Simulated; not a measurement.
Input:

Input:
```yaml
crystal:
  periodic: [false, false, false]
  atoms:
    - {symbol: C, position_ang: [0.05100638, -0.58378700, -0.01181402]}
    - {symbol: C, position_ang: [0.04460873, 0.71726049, 0.01788006]}
    - {symbol: H, position_ang: [-0.87346485, -1.16381706, -0.05413951]}
    - {symbol: H, position_ang: [0.97198321, -1.16021184, 0.00382948]}
    - {symbol: H, position_ang: [-0.67220906, 1.52318793, 0.01391380]}
basis:
  gaussian:
    orbitals: def2-TZVPD
hamiltonian:
  xc: {name: wB97X}
total_charge: -1
```

Q: Which total energy does the run end on?

A: -77.90282 Eh (wB97X/def2-TZVPD). The basis has 101 functions.
